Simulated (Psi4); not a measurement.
**C4H10S (SMILES CCSCC): OMP2/6-31G(d) (density fitting for correlation, spherical functions)**

What is the vertical ionisation energy of C4H10S at OMP2/6-31G* (density fitting for correlation, spherical functions)? 

The calculation is run with Psi4 1.11.

1 further run of the same task is left out (set aside as unsound or not needed).

**1. The structure to begin with**

The species is C4H10S (15 atoms), meant as a singlet with charge 0. SMILES: `CCSCC`. The coordinates come from a PBE0-D4/def2-TZVP relaxation. This is one conformer, not always the lowest.

Bond lengths: C1–C2 1.515 Å, C2–S3 1.806 Å, S3–C4 1.806 Å, C4–C5 1.515 Å, C1–H6 1.092 Å, C1–H7 1.094 Å, C1–H8 1.092 Å, C2–H9 1.093 Å, C2–H10 1.093 Å, C4–H11 1.093 Å, C4–H12 1.093 Å, C5–H13 1.092 Å, C5–H14 1.092 Å, C5–H15 1.094 Å. Some angles: C1–C2–S3 114.8°, C2–S3–C4 102.2°, S3–C4–C5 114.8°, C1–C2–H9 110.6°, C1–C2–H10 111.2°, S3–C2–H9 103.6°, S3–C2–H10 109.5°, C2–C1–H6 110.9°, C2–C1–H7 110.4°, C2–C1–H8 111.6°.

**2. A single-point energy at OMP2/6-31G(d) (density fitting for correlation, spherical functions)**

File c4h10s_ase.py:

```python
import numpy as np
from ase.calculators.psi4 import Psi4
from ase import Atoms

a = Atoms(['C', 'C', 'S', 'C', 'C', 'H', 'H', 'H', 'H', 'H', 'H', 'H', 'H', 'H', 'H'], positions=[
    [-1.973500, 0.077200, -0.225200],
    [-0.909300, -0.781100, -0.878900],
    [0.234800, -1.576900, 0.269900],
    [1.046600, -0.160100, 1.041900],
    [1.852100, 0.706000, 0.094600],
    [-2.543000, -0.499300, 0.506200],
    [-2.666800, 0.464900, -0.977100],
    [-1.537200, 0.936200, 0.289400],
    [-1.365700, -1.620400, -1.409900],
    [-0.344200, -0.212900, -1.622000],
    [0.307100, 0.431800, 1.587200],
    [1.697200, -0.614700, 1.793500],
    [2.597900, 0.111800, -0.436800],
    [1.214400, 1.189000, -0.649100],
    [2.367900, 1.497700, 0.645600],
])
calc = Psi4(atoms=a, method='omp2', basis='6-31G*', memory='1600MB', num_threads=1, charge=0, multiplicity=1, label='calc')
calc.psi4.set_options({'puream': True, 'e_convergence': 1e-09, 'd_convergence': 1e-08, 'scf_type': 'pk', 'num_frozen_docc': 9})
a.calc = calc

print(f'energy: {a.get_potential_energy():.6f} eV')
```

Launch:

```sh
python c4h10s_ase.py
```

calc.dat:

```text
[...]
  Running in c1 symmetry.
[...]
  Nuclear repulsion =  240.363205626607254
[...]
  Multiplicity = 1
[...]
  Nalpha       = 25
  Nbeta        = 25
[...]
    Number of basis functions: 94
[...]
   @RHF iter   1:  -554.69382963541216   -6.64586e-01   4.06107e-03 ADIIS/DIIS
[...]
   @RHF iter  12:  -554.80081890664587   -4.09273e-12   2.92469e-09 DIIS
[...]
    Orbital Energies [Eh]
    ---------------------
    Doubly Occupied:
       1A    -91.916971     2A    -11.249756     3A    -11.249729
       4A    -11.219476     5A    -11.219471     6A     -8.933083
       7A     -6.615334     8A     -6.613784     9A     -6.611862
      10A     -1.091564    11A     -1.030744    12A     -0.931873
      13A     -0.858401    14A     -0.767396    15A     -0.642391
      16A     -0.627266    17A     -0.580394    18A     -0.574552
      19A     -0.548096    20A     -0.530503    21A     -0.514013
      22A     -0.501085    23A     -0.460383    24A     -0.415950
      25A     -0.330865
[...]
  @RHF Final Energy:  -554.80081890664587
   => Energetics <=
    Nuclear Repulsion Energy =            240.3632056266072539
    One-Electron Energy =               -1238.2581698884118850
    Two-Electron Energy =                 443.0941453551587301
    Total Energy =                       -554.8008189066458726
[...]
 Multipole Moments:
 ------------------------------------------------------------------------------------
     Multipole            Electronic (a.u.)      Nuclear  (a.u.)        Total (a.u.)
 ------------------------------------------------------------------------------------
 L = 1.  Multiply by 2.5417464519 to convert [e a0] to [Debye]
 Dipole X            :          0.9180314           -1.0241502           -0.1061189
 Dipole Y            :         -6.1149645            6.8213404            0.7063759
 Dipole Z            :          1.0412135           -1.1615518           -0.1203382
 Magnitude           :                                                    0.7243682
[...]
	Warning: cc_lambda option is changed to TRUE
	For this residual convergence, default PCG convergence is:     1.00e-07
[...]
	DF-MP2 Total Energy (a.u.)         :  -555.44623105461983
[...]
	DF-MP2 Total Energy (a.u.)         :  -555.45257070641446
[...]
	DF-OMP2 Total Energy (a.u.)        :  -555.45257070641458
[...]
```

Standard output:

```text
energy: -15114.634320 eV
```

Wall time 15 s (1 thread of AMD EPYC 9R45 (Zen 5), shared host); peak memory 0.4 GiB.

**3. The doublet cation at the same level**

File job.json:

```json
{
  "schema_name": "qcschema_input",
  "schema_version": 1,
  "molecule": {
    "schema_name": "qcschema_molecule",
    "schema_version": 2,
    "symbols": ["C", "C", "S", "C", "C", "H", "H", "H", "H", "H", "H", "H", "H", "H", "H"],
    "geometry": [-3.72937451, 0.14588686, -0.42556632, -1.71832797, -1.47606508, -1.66088029, 0.44370769, -2.97990913, 0.51003708, 1.97778736, -0.30254515, 1.96890565, 3.49996176, 1.33414664, 0.17876809, -4.80557353, -0.94354025, 0.95657936, -5.03952163, 0.87853368, -1.8464514, -2.904887, 1.7691616, 0.54688674, -2.58079897, -3.06211221, -2.66432486, -0.65044373, -0.40232269, -3.06513577, 0.58033489, 0.81598374, 2.99937331, 3.20724318, -1.16161465, 3.3892238, 4.9093195, 0.21127138, -0.82543237, 2.29488341, 2.24688436, -1.22662123, 4.47468249, 2.83024282, 1.22000719],
    "molecular_charge": 1,
    "molecular_multiplicity": 2,
    "fix_symmetry": "c1",
    "fix_com": true,
    "fix_orientation": true
  },
  "driver": "energy",
  "model": {
    "method": "omp2",
    "basis": "6-31G*"
  },
  "keywords": {
    "reference": "uhf",
    "puream": true,
    "e_convergence": 1e-09,
    "d_convergence": 1e-08,
    "scf_type": "pk",
    "num_frozen_docc": 9,
    "maxiter": 200
  }
}
```

Launch:

```sh
psi4 --qcschema job.json -n 1 --memory 1600MB
```

stdout:

```text
[...]
  Running in c1 symmetry.
[...]
  Nuclear repulsion =  240.363205614382622
[...]
  Multiplicity = 2
[...]
  Nalpha       = 25
  Nbeta        = 24
[...]
    Number of basis functions: 94
[...]
   @UHF iter   1:  -554.40327678465133   -3.74033e-01   4.24662e-03 DIIS/ADIIS
[...]
   @UHF iter  15:  -554.52727205706424   -2.38742e-12   5.11911e-09 DIIS
[...]
   @S^2 Observed:                7.633662943E-01
[...]
    Orbital Energies [Eh]
    ---------------------
    Alpha Occupied:
       1A    -92.251628     2A    -11.466158     3A    -11.466130
       4A    -11.402757     5A    -11.402752     6A     -9.265850
       7A     -6.961837     8A     -6.943450     9A     -6.941185
      10A     -1.356820    11A     -1.235961    12A     -1.165225
      13A     -1.061480    14A     -0.994505    15A     -0.852887
      16A     -0.850782    17A     -0.779902    18A     -0.779179
      19A     -0.771157    20A     -0.723725    21A     -0.705456
      22A     -0.695886    23A     -0.676239    24A     -0.666712
      25A     -0.660058
    Alpha Virtual:
[...]
  @UHF Final Energy:  -554.52727205706424
   => Energetics <=
    Nuclear Repulsion Energy =            240.3632056143826219
    One-Electron Energy =               -1226.5667292425066535
    Two-Electron Energy =                 431.6762515710597654
    Total Energy =                       -554.5272720570642377
  UHF NO Occupations:
  HONO-2 :   23  A 1.9990764
  HONO-1 :   24  A 1.9952234
[...]
 Multipole Moments:
 ------------------------------------------------------------------------------------
     Multipole            Electronic (a.u.)      Nuclear  (a.u.)        Total (a.u.)
 ------------------------------------------------------------------------------------
 L = 1.  Multiply by 2.5417464519 to convert [e a0] to [Debye]
 Dipole X            :         -6.6046248            6.7648415            0.1602167
 Dipole Y            :         45.1955573          -46.2875187           -1.0919613
 Dipole Z            :         -7.8235404            8.0120608            0.1885204
 Magnitude           :                                                    1.1196378
[...]
	Warning: cc_lambda option is changed to TRUE
	For this residual convergence, default PCG convergence is:     1.00e-07
[...]
	DF-SCS-MP2 Total Energy (a.u.)     :  -555.14479089115730
	DF-SOS-MP2 Total Energy (a.u.)     :  -555.14362906511190
[...]
	DF-SCS-OMP2 Total Energy (a.u.)    :  -555.15168173680570
	DF-SOS-OMP2 Total Energy (a.u.)    :  -555.10097447555393
	DF-SCS(N)-OMP2 Total Energy (a.u.) :  -554.78550101898122
[...]
	DF-OMP2 Total Energy (a.u.)        :  -555.15589496001780
[...]
```

The result, in JSON:

```text
{
 "driver": "energy",
 "model": {
  "method": "omp2",
  "basis": "6-31G*"
 },
 "success": true,
 "return_result": -555.1558949600178,
 "properties": {
  "calcinfo_nbasis": 94,
  "calcinfo_nmo": 94,
  "calcinfo_nalpha": 25,
  "calcinfo_nbeta": 24,
  "calcinfo_natom": 15,
  "nuclear_repulsion_energy": 240.36320561438262,
  "return_energy": -555.1558949600178,
  "scf_one_electron_energy": -1226.5667292425067,
  "scf_two_electron_energy": 431.67625157105977,
  "scf_dipole_moment": [0.16021666755985642, -1.0919613315406238, 0.1885203807510596],
  "scf_total_energy": -554.5272720570642,
  "scf_iterations": 15,
  "mp2_same_spin_correlation_energy": -0.1457217107627543,
  "mp2_opposite_spin_correlation_energy": -0.4741207754212509,
  "mp2_singles_energy": 0.0,
  "mp2_doubles_energy": -0.6198424861840053,
  "mp2_correlation_energy": -0.619842486183984,
  "mp2_total_energy": -555.1471145432482
 }
}
```

Wall time 35 s (1 thread of AMD EPYC 9R45 (Zen 5), shared host); peak memory 0.39 GiB.

**4. What came out**

Level: OMP2/6-31G* (density fitting for correlation, spherical functions), 9 core orbitals frozen.

```
                                                                  quantity          value
                                              singlet C4H10S: total energy  -555.45257 Eh
                       singlet C4H10S: HOMO energy (Hartree–Fock orbitals)       -9.00 eV
                       singlet C4H10S: LUMO energy (Hartree–Fock orbitals)        5.55 eV
                     singlet C4H10S: HOMO–LUMO gap (Hartree–Fock orbitals)       14.55 eV
               singlet C4H10S: correlation energy (9 core orbitals frozen)     -651.8 mEh
                                              doublet cation: total energy  -555.15589 Eh
doublet cation: HOMO energy (Hartree–Fock orbitals) (highest over α and β)      -17.80 eV
 doublet cation: LUMO energy (Hartree–Fock orbitals) (lowest over α and β)       -5.98 eV
               doublet cation: correlation energy (9 core orbitals frozen)     -628.6 mEh
                         doublet cation: ⟨S²⟩ of the reference determinant          0.763
                        vertical ionisation energy (to the doublet cation)       8.073 eV
```

In words: Removing an electron at fixed nuclei costs 8.07 eV (779 kJ/mol).
